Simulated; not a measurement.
Input file:

```yaml
crystal:
  periodic: [false, false, false]
  atoms:
    - {symbol: O, position_ang: [0.000000, 0.000000, 0.201167]}
    - {symbol: Be, position_ang: [0.000000, 0.000000, -1.345833]}
    - {symbol: H, position_ang: [0.000000, 0.000000, 1.144667]}
basis:
  gaussian: {orbitals: 6-31G}
magnetization: {spin_polarized: false, initial_magnetization: 1}
correlation: {method: ccsd_t, electrons: outside_noble_gas}
```

```sh
$ dft run in.yaml --threads 1 --pin off --events-out ev --progress --plain --max-ram 2393MiB
```

Log:

```
232 factors; integrals over basis functions are off by at most 3.1e-4 eV
mean field evaluation 1: about -2447.5015 eV, gradient 3.5e1 eV
mean field evaluation 2: about -2447.5026 eV, gradient 3.5e1 eV
mean field evaluation 4: about -2450.6297 eV, gradient 1.4e0 eV
mean field evaluation 8: about -2450.6521 eV, gradient 7.1e-4 eV
mean field evaluation 16: about -2450.6521 eV, gradient 5.4e-6 eV
mean field evaluation 32: about -2445.7611 eV, gradient 1.1e-2 eV
mean field -2450.65205841 eV, -90.0598020349 hartree, gradient 5.4e-6 eV, S^2 0.750000; 0 other end points of the search recorded, 0 dependent functions left out
2 core orbitals not correlated: weight in the atoms' cores, before any rotation towards them, 1.000 or more for the frozen orbitals, at most 0.000 for the correlated occupied ones
reference -2450.65205841 eV, -90.0598020349 hartree; 5, 4 occupied and 13, 14 virtual orbitals, 232 factors
second order -3.79721517 eV of doubles, -0.00496951 eV of singles
cycle   1  -3.71614842 eV  change    8.6e-2 eV  update   7.8e-2
cycle   2  -3.86269070 eV  change   -1.5e-1 eV  update   2.5e-2
cycle   3  -3.92828645 eV  change   -6.6e-2 eV  update   1.8e-2
cycle   4  -3.92546409 eV  change    2.8e-3 eV  update   3.8e-3
cycle   5  -3.92354967 eV  change    1.9e-3 eV  update   1.3e-3
cycle   6  -3.92363222 eV  change   -8.3e-5 eV  update   4.0e-4
cycle   7  -3.92361515 eV  change    1.7e-5 eV  update   1.6e-4
cycle   8  -3.92366293 eV  change   -4.8e-5 eV  update   5.8e-5
cycle   9  -3.92368222 eV  change   -1.9e-5 eV  update   2.1e-5
cycle  10  -3.92367911 eV  change    3.1e-6 eV  update   9.3e-6
perturbative correction -0.07812192 eV, -0.0028709276 hartree
Total energy: -2454.65385944 eV, -90.2068655102 hartree
```

For the same geometry and basis full CI lies 22.1 meV lower.

Ran on 1 thread of INTEL XEON PLATINUM 8581C, shared host: 0.33 s wall, 0.09 GiB peak host memory.

Hardware used for the timed run behind this: one thread of Intel Xeon Platinum 8581C. The machine was shared with other jobs. The program was a development build.
